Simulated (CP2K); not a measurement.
# C3H3F (SMILES FC1C=C1): PM6

What is the vertical electron affinity of C3H3F at PM6? 

The calculation is run with CP2K 2026.2.

### Step 1. Starting point

C3H3F: 7 atoms, total charge 0, spin state singlet. As SMILES, `FC1C=C1`. The shape is that of a GFN2-xTB optimisation.

Bond lengths: F1–C2 1.385 Å, C2–C3 1.479 Å, C2–C4 1.479 Å, C3–C4 1.307 Å, C2–H5 1.083 Å, C3–H6 1.062 Å, C4–H7 1.062 Å. Some angles: F1–C2–C3 118.3°, F1–C2–C4 118.3°, C3–C2–C4 52.4°, C2–C3–C4 63.8°, C2–C4–C3 63.8°, F1–C2–H5 108.3°, C3–C2–H5 125.0°, C4–C2–H5 125.1°, C2–C3–H6 145.4°, C4–C3–H6 150.7°.

### Step 2. Energy and gradient at PM6

Input file gas.inp:

```
&GLOBAL
 PROJECT gas
 RUN_TYPE ENERGY_FORCE
 PRINT_LEVEL MEDIUM
&END
&FORCE_EVAL
 METHOD QS
 &DFT
  # Quickstep
  &QS
   METHOD PM6
   EPS_DEFAULT 1.0E-10
   &SE
    &COULOMB
     CUTOFF [angstrom] 50
     RC_RANGE [angstrom] 0
    &END
    &EXCHANGE
     CUTOFF [angstrom] 50
     RC_RANGE [angstrom] 0
    &END
   &END
  &END
  # cluster boundary conditions
  &POISSON
   PERIODIC NONE
   POISSON_SOLVER ANALYTIC
  &END
  &SCF
   SCF_GUESS ATOMIC
   EPS_SCF 1.0E-06
   MAX_SCF 40
   &OT
    MINIMIZER DIIS
    PRECONDITIONER FULL_ALL
   &END
   &OUTER_SCF
    EPS_SCF 1.0E-06
    MAX_SCF 10
   &END
  &END
  # extra output
  &PRINT
   &MOMENTS
    PERIODIC F
    REFERENCE COM
    MAX_MOMENT 1
   &END
   &MO_CUBES
    NLUMO 3
    NHOMO -1
    WRITE_CUBE F
   &END
   &HIRSHFELD OFF
   &END
  &END
 &END
 # structure
 &SUBSYS
  &CELL
   ABC 19.2 18.5 18.6
   PERIODIC NONE
  &END
  &COORD
   F     -1.537360    -0.970450     0.017360
   C     -0.529700    -0.139390    -0.444000
   C      0.186550     0.705570     0.536690
   C      0.837320    -0.333940     0.085770
   H     -0.768090     0.152530    -1.459660
   H      0.119260     1.549810     1.176790
   H      1.692010    -0.964130     0.087050
  &END
  &TOPOLOGY
   &CENTER_COORDINATES
   &END
  &END
 &END
 # extra output
 &PRINT
  &FORCES ON
  &END
 &END
&END
```

Run with:

```bash
OMP_NUM_THREADS=1 cp2k.psmp -i gas.inp > gas.out 2>&1
```

Output:

```text
CP2K| version string:                                       CP2K version 2026.2
[...]
 GLOBAL| Method name                                                        CP2K
[...]
 GLOBAL| Run type                                                   ENERGY_FORCE
[...]
                             - Atoms:                                          7
[...]
                             - Spherical basis functions:                     19
[...]
 Number of electrons:                                                         22
[...]
     1 OT DIIS     0.15E+00    0.0     0.54416198       -26.5308637838 -2.65E+01
[...]
     8 OT DIIS     0.15E+00    0.0     0.00000043       -32.2176176603 -1.53E-10
  *** SCF run converged in     8 steps ***
  Core-core repulsion energy [eV]:                           1322.66726098772301
  Core Hamiltonian energy [eV]:                             -1440.52333603683974
  Two-electron integral energy [eV]:                        -1517.65977209683956
  Electronic energy [eV]:                                   -2199.35322208525940
  Total energy [eV]:                                         -876.68596109753639
  Atomic reference energy [eV]:                               877.33188856341314
  Heat of formation [kcal/mol]:                                14.89544240295128
[...]
 SE_DIPOLE| Moment [Debye]         -1.44836991      -1.03810804       0.30306337
 SE_DIPOLE| Derivative [a.u.]       0.00000000       0.00000000       0.00000000
 *** WARNING in qs_scf_post_se.F:140 :: Printing of MO cube files not ***
 *** implemented for Semi-Empirical method.                           ***
 ENERGY| Total FORCE_EVAL ( QS ) energy [hartree]            -32.217617660286422
 FORCES| Atomic forces [hartree/bohr]
 FORCES|   Atom     x               y               z               |f|
 FORCES|      1  1.49136657E-02  1.11292837E-02 -4.13812115E-03   1.90631169E-02
 FORCES|      2 -3.02007254E-02 -1.44078389E-02 -9.84439772E-03   3.48795328E-02
 FORCES|      3 -3.92394468E-03  2.64985935E-02  2.23316459E-02   3.48751374E-02
 FORCES|      4  2.69813499E-02 -2.26453372E-02  1.18346074E-03   3.52449304E-02
 FORCES|      5 -2.49536390E-03 -8.50208865E-06 -3.64710622E-03   4.41908328E-03
 FORCES|      6 -8.07574877E-04 -3.23019251E-03 -4.19846834E-03   5.35849393E-03
 FORCES|      7 -4.46740665E-03  2.66399352E-03 -1.68701320E-03   5.46814385E-03
 FORCES| Sum     8.74300632E-16 -2.77555756E-17  6.67001177E-16
 FORCES| Total atomic force                                       1.10002843E-15
[...]
```

Run time: 0.48 s. Hardware: 1 thread of Arm Neoverse V2, shared host.

### Step 3. The doublet anion

Input file molecule.inp:

```
&GLOBAL
  PROJECT molecule
  RUN_TYPE ENERGY_FORCE
  PRINT_LEVEL MEDIUM
&END
&FORCE_EVAL
  METHOD QS
  &DFT
    CHARGE -1
    MULTIPLICITY 2
    UKS T
    &QS
      METHOD PM6
      EPS_DEFAULT 1.0E-10
      &SE
        &COULOMB
          CUTOFF [angstrom] 50
          RC_RANGE [angstrom] 0
        &END
        &EXCHANGE
          CUTOFF [angstrom] 50
          RC_RANGE [angstrom] 0
        &END
      &END
    &END
    &POISSON
      PERIODIC NONE
      POISSON_SOLVER ANALYTIC
    &END
    &SCF
      SCF_GUESS ATOMIC
      EPS_SCF 1.0E-06
      MAX_SCF 80
      ADDED_MOS 2
      &DIAGONALIZATION
        ALGORITHM STANDARD
      &END
      &MIXING
        METHOD DIRECT_P_MIXING
        ALPHA 0.4
      &END
    &END
    &PRINT
      &MOMENTS
        PERIODIC F
        REFERENCE COM
        MAX_MOMENT 1
      &END
      &MO ON
        ENERGIES T
        OCCUPATION_NUMBERS T
        NDIGITS 6
        &EACH
          QS_SCF 0
        &END
        ADD_LAST NUMERIC
      &END
      &HIRSHFELD OFF
      &END
    &END
  &END
  &SUBSYS
    &CELL
      ABC [angstrom] 19.2 18.5 18.6
      PERIODIC NONE
    &END
    &COORD
      F     -1.537360    -0.970450     0.017360
      C     -0.529700    -0.139390    -0.444000
      C      0.186550     0.705570     0.536690
      C      0.837320    -0.333940     0.085770
      H     -0.768090     0.152530    -1.459660
      H      0.119260     1.549810     1.176790
      H      1.692010    -0.964130     0.087050
    &END
    &TOPOLOGY
      &CENTER_COORDINATES
      &END
    &END
  &END
  &PRINT
    &FORCES ON
    &END
  &END
&END
```

Run with:

```bash
OMP_NUM_THREADS=1 cp2k.psmp -i molecule.inp > molecule.out 2>&1
```

Output:

```text
CP2K| version string:                                       CP2K version 2026.2
[...]
 GLOBAL| Method name                                                        CP2K
[...]
 GLOBAL| Run type                                                   ENERGY_FORCE
[...]
                             - Atoms:                                          7
[...]
                             - Spherical basis functions:                     19
[...]
 Number of electrons:                                                         12
[...]
     1 P_Mix/Diag. 0.40E+00    0.0     0.33186706       -27.2439582745 -2.72E+01
[...]
    19 DIIS/Diag.  0.69E-07    0.0     0.00000033       -32.2224036545 -1.76E-12
  *** SCF run converged in    19 steps ***
  Core-core repulsion energy [eV]:                           1322.66726098772301
  Core Hamiltonian energy [eV]:                             -1480.01699444527617
  Two-electron integral energy [eV]:                        -1438.93292233449029
  Electronic energy [eV]:                                   -2199.48345561252154
  Total energy [eV]:                                         -876.81619462479830
  Atomic reference energy [eV]:                               877.33188856341314
  Heat of formation [kcal/mol]:                                11.89218568026339
[...]
 SE_DIPOLE| Moment [Debye]          1.70730782       0.54673740       1.20594911
 SE_DIPOLE| Derivative [a.u.]       0.00000000       0.00000000       0.00000000
 ENERGY| Total FORCE_EVAL ( QS ) energy [hartree]            -32.222403654547946
 FORCES| Atomic forces [hartree/bohr]
 FORCES|   Atom     x               y               z               |f|
 FORCES|      1 -5.40963108E-03 -3.00268108E-03 -8.83318932E-04   6.24983635E-03
 FORCES|      2  1.24644399E-02  7.53910055E-03  1.12492678E-03   1.46104675E-02
 FORCES|      3 -4.48378187E-02  8.48967692E-02  4.07035743E-02   1.04281697E-01
 FORCES|      4  5.89543424E-02 -8.06510653E-02 -3.10063410E-02   1.04602113E-01
 FORCES|      5 -4.18148971E-03 -3.33250861E-03  1.58564965E-03   5.57716368E-03
 FORCES|      6 -1.45621703E-03 -1.39897693E-02 -1.06350566E-02   1.76334524E-02
 FORCES|      7 -1.55336258E-02  8.54015452E-03 -8.89434162E-04   1.77487707E-02
 FORCES| Sum    -5.06539255E-16 -6.10622664E-16  7.19042881E-16
 FORCES| Total atomic force                                       1.07073093E-15
[...]
```

Run time: 0.24 s. Hardware: 1 thread of Arm Neoverse V2, shared host.

### Step 4. Outcome

Level: PM6.

| quantity | value |
| --- | --- |
| singlet C3H3F: total energy | -32.21762 Eh |
| singlet C3H3F: dipole moment | 1.81 D |
| singlet C3H3F: heat of formation at this unrelaxed shape | 14.9 kcal/mol |
| singlet C3H3F: largest force on an atom | 1.812 eV/Å |
| doublet anion: total energy | -32.22240 Eh |
| doublet anion: HOMO energy (highest over α and β) | -0.56 eV |
| doublet anion: LUMO energy (lowest over α and β) | 8.78 eV |
| doublet anion: heat of formation at this unrelaxed shape | 11.9 kcal/mol |
| doublet anion: largest force on an atom | 5.379 eV/Å |
| vertical electron affinity (to the doublet anion) | 0.130 eV |

What this shows: At fixed nuclei the extra electron is bound by 0.13 eV (12.6 kJ/mol). The largest force (singlet C3H3F) is 1.81 eV/Å: the shape isn't a stationary point for this species at this level. A minimal valence basis can't be trusted even for the sign of an electron affinity.
